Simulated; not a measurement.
The gradient vanishes at this geometry of phosphine.

```xyz
4

P     -0.3168     0.0330     0.0688
H     -0.1947     1.5621     0.1452
H      1.0515    -0.1092    -0.2283
H     -0.5401    -1.4861     0.0143
```
Charge 0, spin multiplicity 3.

Minimum or saddle, according to CAM-B3LYP/def2-TZVP, unrestricted as run?

Minimum. Vibrational wavenumbers (cm⁻¹): 892, 918, 1169, 1281, 1765, 2468. At this level the state lies 78.3 kcal/mol above the end found at multiplicity 1. At this point <S²> = 2.01.
